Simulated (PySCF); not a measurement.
The vertical singlet excitations below were computed for one of the candidates. The calculation used TDDFT PBE0/def2-SVPD, vertical, gas phase, core orbitals frozen in the response (PySCF 2.14.0, density-fitted response routines). Geometries: PBE0-D3(BJ)/def2-SVP, one conformer each.

```tsv
state	E (eV)	λ (nm)	f
S1	6.96	178.1	0.0001
S2	7.10	174.7	0.168
S3	7.87	157.6	0.0002
S4	7.88	157.4	0.0098
S5	8.32	149.0	0.0000
S6	8.51	145.6	0.0030
S7	8.57	144.7	0.021
S8	9.14	135.6	0.073
S9	9.30	133.4	0.0085
S10	9.39	132.0	0.023
```

**Question.** Which structure fits? All have the formula C4H4F2.
A. `FC1(F)C=CC1`
B. `FCC#CCF`
C. `FC1=C(F)CC1`
D. `FCC1=C(F)C1`
E. `C#CC(C)(F)F`

**Answer.** A. Its S1, at 6.96 eV, is the highest among the candidates; the nearest of the others has S1 at 6.48 eV. S1 is HOMO-1→LUMO (99%). Löwdin shares by element: HOMO carbon 78% or more (atoms not listed hold the other 22%); LUMO carbon 77% or more, hydrogen 6% or more (atoms not listed hold the other 17%). At the same level the other candidates give, for their lowest levels:
- `FCC1=C(F)C1`: 6.42 eV (f 0.000); 6.87 eV (f 0.111); 6.93 eV (f 0.025); 7.50 eV (f 0.033); 7.78 eV (f 0.003); T1 4.50 eV; HOMO -7.26, LUMO 0.43 eV
- `C#CC(C)(F)F`: 6.48 eV (f 0.000); 6.81 eV (f 0.000); 6.85 eV (f 0.001); 8.26 eV (f 0.064); 8.34 eV (f 0.049); T1 5.16 eV; HOMO -8.73, LUMO 0.02 eV
- `FCC#CCF`: 6.01 eV (f 0.000); 6.44 eV (f 0.001); 6.70 eV (f 0.001); 7.59 eV (f 0.010); 7.81 eV (f 0.077); T1 5.04 eV; HOMO -8.22, LUMO -0.25 eV
- `FC1=C(F)CC1`: 6.43 eV (f 0.004); 6.99 eV (f 0.029); 7.18 eV (f 0.000); 7.59 eV (f 0.230); 8.15 eV (f 0.056); T1 4.58 eV; HOMO -7.10, LUMO 0.69 eV
Triplets come from the Tamm–Dancoff approximation.

Run times: 5 timed runs behind this (TDDFT PBE0/def2-SVPD; inputs of 10 atoms) took 57 s to 2 min of wall time each (median 83 s), on one thread of Arm Neoverse N1 or Intel Xeon at 2.5 GHz. The hosts were shared with other jobs, which can slow a run.
